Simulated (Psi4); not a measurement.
**C2H5O− (SMILES [CH2-]OC) at BHLYP/def2-SVPD**

Aim: the energy change on altering one bond length of C2H5O− at BHLYP/def2-SVPD, from 2 runs. 

Program for the calculation: Psi4 1.11.

2 further runs of the same task are left out: 1 that didn't finish, 1 set aside as unsound or not needed.

## 1. The molecule

C2H5O− has 8 atoms, charge -1, and is taken as a singlet. As SMILES, `[CH2-]OC`. Geometry: relaxed at GFN2-xTB. This is one conformer, not always the lowest.

Bond lengths: C1–O2 1.534 Å, O2–C3 1.369 Å, C1–H4 1.136 Å, C1–H5 1.136 Å, C3–H6 1.109 Å, C3–H7 1.105 Å, C3–H8 1.110 Å. Angles: C1–O2–C3 109.9°, O2–C1–H4 101.9°, O2–C1–H5 101.9°, O2–C3–H6 112.8°, O2–C3–H7 108.7°, O2–C3–H8 112.9°, H4–C1–H5 102.4°, H6–C3–H7 107.8°, H6–C3–H8 106.5°, H7–C3–H8 107.8°.

## 2. The energy at BHLYP/def2-SVPD

The input, run.py:

```python
import psi4

psi4.set_memory(1600000000)
psi4.set_num_threads(1)
psi4.set_output_file('run.log', False)

m = psi4.geometry("""
-1 1
C     -1.059290     0.709970    -0.412560
O      0.250020    -0.051170    -0.658390
C      0.738580    -0.533880     0.525560
H     -1.761400     0.212530    -1.154410
H     -0.846530     1.708590    -0.911070
H      0.949500     0.267150     1.262520
H      1.684770    -1.069560     0.327350
H      0.044350    -1.243620     1.021010
symmetry c1
""")

psi4.set_options({
    'puream': True,
    'e_convergence': 1e-09,
    'd_convergence': 1e-08,
    'scf_type': 'pk',
    'dft_radial_points': 99,
    'dft_spherical_points': 590,
})

energy_value, wavefunction = psi4.energy("bhhlyp/def2-SVPD", molecule=m, return_wfn=True)
psi4.oeprop(wavefunction, "MULLIKEN_CHARGES", "QUADRUPOLE", "DIPOLE", title="BHHLYP")
print(f'total energy {energy_value:.8f} hartree = {energy_value * 27.211386:.5f} eV')
```

Started as:

```bash
$ python run.py
```

run.log:

```text
[...]
  Running in c1 symmetry.
[...]
  Nuclear repulsion =   75.015736718619692
[...]
  Multiplicity = 1
[...]
  Nalpha       = 13
  Nbeta        = 13
[...]
    Number of basis functions: 103
[...]
   @RKS iter   1:  -153.89201815891215   -5.08000e-01   6.28335e-03 DIIS/ADIIS
[...]
   @RKS iter  12:  -154.14331757018505   -1.26192e-11   4.01020e-09 DIIS
[...]
    Orbital Energies [Eh]
    ---------------------
    Doubly Occupied:
       1A    -19.458495     2A    -10.441681     3A    -10.350948
       4A     -0.912560     5A     -0.571871     6A     -0.460005
       7A     -0.321689     8A     -0.320129     9A     -0.274198
      10A     -0.203959    11A     -0.176656    12A     -0.094771
      13A      0.006142
[...]
  @RKS Final Energy:  -154.14331757018505
   => Energetics <=
    Nuclear Repulsion Energy =             75.0157367186196922
    One-Electron Energy =                -363.1741482344380643
    Two-Electron Energy =                 145.1091846593541845
    DFT Exchange-Correlation Energy =     -11.0940907137208420
    Empirical Dispersion Energy =           0.0000000000000000
    VV10 Nonlocal Energy =                  0.0000000000000000
    Total Energy =                       -154.1433175701850473
[...]
 Multipole Moments:
 ------------------------------------------------------------------------------------
     Multipole            Electronic (a.u.)      Nuclear  (a.u.)        Total (a.u.)
 ------------------------------------------------------------------------------------
 L = 1.  Multiply by 2.5417464519 to convert [e a0] to [Debye]
 Dipole X            :          1.2465528            0.0443644            1.2909172
 Dipole Y            :         -0.5618985           -0.2391169           -0.8010154
 Dipole Z            :         -1.2916582            1.4068051            0.1151469
 Magnitude           :                                                    1.5235983
 L = 2.  Multiply by 1.3450342976 to convert [e a0^2] to [Debye ang]
 Quadrupole XX       :        -87.3413111           64.5145964          -22.8267147
 Quadrupole XY       :         39.7540244          -37.1675496            2.5864748
[...]
  Mulliken Charges: (a.u.)
   Center  Symbol    Alpha    Beta     Spin     Total
       1     C     2.91574  2.91574  0.00000  0.16852
       2     O     4.40820  4.40820  0.00000 -0.81639
       3     C     2.71436  2.71436  0.00000  0.57128
       4     H     0.64679  0.64679  0.00000 -0.29359
       5     H     0.64667  0.64667  0.00000 -0.29333
       6     H     0.53143  0.53143  0.00000 -0.06286
       7     H     0.60531  0.60531  0.00000 -0.21063
       8     H     0.53150  0.53150  0.00000 -0.06300
   Total alpha = 13.00000, Total beta = 13.00000, Total charge = -1.00000
```

On the terminal:

```text
total energy -154.14331757 hartree = -4194.45331 eV
```

Wall time 29 s (1 thread of Intel Xeon Platinum 8488C (Sapphire Rapids), shared host); peak memory 0.7 GiB.

## 3. The distorted shape at the same level

The input, c2h5o.in:

```
memory 1.6 GB

molecule {
  -1 1
  C     -0.955163     0.816424    -0.486872
  O      0.354147     0.055284    -0.732702
  C      0.842707    -0.427426     0.451248
  H     -1.657273     0.318984    -1.228722
  H     -0.742403     1.815044    -0.985382
  H      1.053627     0.373604     1.188208
  H      1.788897    -0.963106     0.253038
  H      0.044350    -1.243620     1.021010
  symmetry c1
}

set {
  basis def2-SVPD
  puream true
  e_convergence 1e-09
  d_convergence 1e-08
  scf_type pk
  dft_radial_points 99
  dft_spherical_points 590
}

e_tot, wfn = energy('bhhlyp', return_wfn=True)
oeprop(wfn, 'MULLIKEN_CHARGES', 'DIPOLE', 'WIBERG_LOWDIN_INDICES')
```

Started as:

```bash
$ psi4 -n 1 c2h5o.in c2h5o.out
```

c2h5o.out:

```text
[...]
  Running in c1 symmetry.
[...]
  Nuclear repulsion =   74.435073925363014
[...]
  Multiplicity = 1
[...]
  Nalpha       = 13
  Nbeta        = 13
[...]
    Number of basis functions: 103
[...]
   @RKS iter   1:  -153.87825873364318   -5.60261e-01   6.26248e-03 DIIS/ADIIS
[...]
   @RKS iter  12:  -154.13086849005964   -1.38414e-11   6.02450e-09 DIIS
[...]
    Orbital Energies [Eh]
    ---------------------
    Doubly Occupied:
       1A    -19.465385     2A    -10.459642     3A    -10.352600
       4A     -0.917121     5A     -0.565744     6A     -0.457520
       7A     -0.325309     8A     -0.306312     9A     -0.276348
      10A     -0.201488    11A     -0.177214    12A     -0.096937
      13A      0.004473
[...]
  @RKS Final Energy:  -154.13086849005964
   => Energetics <=
    Nuclear Repulsion Energy =             74.4350739253630138
    One-Electron Energy =                -361.9747155774088014
    Two-Electron Energy =                 144.4751878952701247
    DFT Exchange-Correlation Energy =     -11.0664147332839544
    Empirical Dispersion Energy =           0.0000000000000000
    VV10 Nonlocal Energy =                  0.0000000000000000
    Total Energy =                       -154.1308684900596404
[...]
 Multipole Moments:
 ------------------------------------------------------------------------------------
     Multipole            Electronic (a.u.)      Nuclear  (a.u.)        Total (a.u.)
 ------------------------------------------------------------------------------------
 L = 1.  Multiply by 2.5417464519 to convert [e a0] to [Debye]
 Dipole X            :          1.3661019           -0.0423175            1.3237844
 Dipole Y            :         -0.3740216           -0.3277359           -0.7017575
 Dipole Z            :         -1.4244898            1.4686671            0.0441772
 Magnitude           :                                                    1.4989398
[...]
  Mulliken Charges: (a.u.)
   Center  Symbol    Alpha    Beta     Spin     Total
       1     C     2.91077  2.91077  0.00000  0.17845
       2     O     4.39747  4.39747  0.00000 -0.79494
       3     C     2.81899  2.81899  0.00000  0.36202
       4     H     0.64493  0.64493  0.00000 -0.28986
       5     H     0.64612  0.64612  0.00000 -0.29224
       6     H     0.54196  0.54196  0.00000 -0.08393
       7     H     0.61983  0.61983  0.00000 -0.23966
       8     H     0.41992  0.41992  0.00000  0.16015
   Total alpha = 13.00000, Total beta = 13.00000, Total charge = -1.00000
[...]
```

Run time: 24 s. Hardware: 1 thread of Intel Xeon Platinum 8488C (Sapphire Rapids), shared host; peak memory 0.7 GiB.

## 4. Summary of results

At BHLYP/def2-SVPD:

| quantity | value |
| --- | --- |
| first shape: total energy | -154.14332 Eh |
| first shape: HOMO energy | 0.17 eV |
| first shape: LUMO energy | 5.41 eV |
| first shape: HOMO–LUMO gap (to an unbound level, set by the basis) | 5.25 eV |
| distorted shape: total energy | -154.13087 Eh |
| distorted shape: HOMO energy | 0.12 eV |
| distorted shape: LUMO energy | 5.38 eV |
| energy change with the C3–H8 bond stretched from 1.110 to 1.276 Å | 0.339 eV |

What this shows: With the C3–H8 bond stretched from 1.110 to 1.276 Å the energy rises by 0.34 eV (32.7 kJ/mol). The first shape isn't relaxed at this level, so the change isn't measured from a minimum. The HOMO (first shape) lies at positive energy, 0.17 eV; only total energies tell whether the electron is bound. The HOMO (distorted shape) lies at positive energy, 0.12 eV; only total energies tell whether the electron is bound.
